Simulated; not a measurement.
A run for the program: R-CCSD(T)/cc-pVDZ on C2H4 (SMILES C=C), 2S+1 = 1, a spin state set in the input, which need not be the lowest, at the other state's geometry.

Input:
```yaml
crystal:
  periodic: [false, false, false]
  atoms:
    - {symbol: C, position_ang: [-0.72100058, -0.00544280, -0.02011690]}
    - {symbol: C, position_ang: [0.72100058, 0.00544280, 0.02011690]}
    - {symbol: H, position_ang: [-1.28048787, 0.66173140, -0.66959585]}
    - {symbol: H, position_ang: [-1.30570170, -0.68125441, 0.59743764]}
    - {symbol: H, position_ang: [1.31660292, -0.62384236, -0.63503834]}
    - {symbol: H, position_ang: [1.26958665, 0.64336538, 0.70719656]}
basis:
  gaussian:
    orbitals: cc-pVDZ
magnetization: {spin_polarized: false}
correlation: {method: ccsd_t, electrons: outside_noble_gas}
scf: {omitted_lower_state_checks: [cluster_reference]}
```

Program output:

```
WARN dft: RAYON_NUM_THREADS=1 ignored (pool sized by the plan → 1); use --threads N
Functional definition: HF
these checks for a lower state are left out or cut short: cluster_reference
integrals: 0.01 GiB planned
434 factors; integrals over basis functions are off by at most 9.2e-4 eV
mean field: 0.06 GiB planned
mean field evaluation 1: about -2115.6912 eV, gradient 3.0e1 eV
mean field evaluation 2: about -2115.6912 eV, gradient 3.0e1 eV
mean field evaluation 4: about -2117.9550 eV, gradient 2.6e0 eV
mean field evaluation 8: about -2117.9888 eV, gradient 4.6e-2 eV
mean field evaluation 16: about -2118.8514 eV, gradient 9.1e-2 eV
mean field evaluation 32: about -2117.9888 eV, gradient 3.2e-1 eV
mean field -2118.85111482 eV, -77.8663422607 hartree, gradient 1.2e-6 eV, S^2 0.000000; 4 other end points of the search recorded, 0 dependent functions left out; unrestricted orbitals would lower it
2 core orbitals not correlated
reference -2118.85111482 eV, -77.8663422607 hartree; 6, 6 occupied and 40, 40 virtual orbitals, 434 factors
second order -8.07161204 eV of doubles, -0.00000000 eV of singles
coupled cluster: 0.08 GiB planned
cycle   1  -8.60800821 eV  change   -5.4e-1 eV  update   1.0e-1
cycle   2  -9.03273017 eV  change   -4.2e-1 eV  update   6.9e-2
cycle   3  -9.33006218 eV  change   -3.0e-1 eV  update   5.0e-2
cycle   4  -9.44884264 eV  change   -1.2e-1 eV  update   2.6e-2
cycle   5  -9.45780274 eV  change   -9.0e-3 eV  update   6.8e-3
cycle   6  -9.46518674 eV  change   -7.4e-3 eV  update   2.2e-3
cycle   7  -9.46429012 eV  change    9.0e-4 eV  update   7.2e-4
cycle   8  -9.46363326 eV  change    6.6e-4 eV  update   2.0e-4
cycle   9  -9.46399494 eV  change   -3.6e-4 eV  update   6.9e-5
cycle  10  -9.46400003 eV  change   -5.1e-6 eV  update   1.9e-5
cycle  11  -9.46399074 eV  change    9.3e-6 eV  update   5.3e-6
coupled cluster: 0.08 GiB planned
perturbative correction -0.86933610 eV, -0.0319475124 hartree
WARN: these amplitudes may be one of several solutions (largest doubles amplitude 0.54, level shift 0.00 eV)
Total energy: -2129.18444165 eV, -78.2460850177 hartree
Checks for a lower state left out: cluster_reference
```

The calculation finished and met its thresholds.

Warnings raised: other roots.

Cost: around 0.9 core-seconds (rough).
